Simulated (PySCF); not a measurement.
Isomers of C3H5N3, mass 83.048 u with the commonest isotopes. Computed with PBE0-D3(BJ)/def2-SVP geometry optimisation, gas phase in PySCF 2.14.0. One conformer each, none proved a minimum here; rigid rotors.

Question: Order these by dipole moment, smallest first.
A. `Cc1cnn[nH]1`
B. `c1(c[nH]nc1)N`
C. `Cn1cncn1`

Answer: B (2.75 D), C (3.36 D), A (5.02 D).

Question: Order these by rotational constant C, smallest first.
A. `n1[nH]cc(c1)N`
B. `CC1=CN=NN1`
C. `CN1C=NC=N1`

Answer: A (2569 MHz), B (2622 MHz), C (2776 MHz).

```json
{"SMILES": "Nc1cn[nH]c1", "point group": "–", "Ia (u·Å²)": "53.95", "Ib (u·Å²)": "143.35", "Ic (u·Å²)": "196.74", "κ": "-0.72", "μa (D)": "1.30", "μb (D)": "2.13", "μc (D)": "1.14"}
{"SMILES": "Cc1cnn[nH]1", "point group": "near Cs", "Ia (u·Å²)": "52.98", "Ib (u·Å²)": "142.98", "Ic (u·Å²)": "192.77", "κ": "-0.74", "μa (D)": "4.83", "μb (D)": "1.36", "μc (D)": "0.00"}
{"SMILES": "Cn1cncn1", "point group": "near Cs", "Ia (u·Å²)": "52.69", "Ib (u·Å²)": "132.57", "Ic (u·Å²)": "182.03", "κ": "-0.70", "μa (D)": "3.20", "μb (D)": "1.03", "μc (D)": "0.01"}
```

Time and hardware: 3 timed runs behind this (PBE0-D3(BJ)/def2-SVP geometry optimisation; inputs of 11 atoms) took 22 to 41 s of wall time each, on one thread of Arm Neoverse V1 (where recorded). Some hosts were shared with other jobs, which can slow a run.
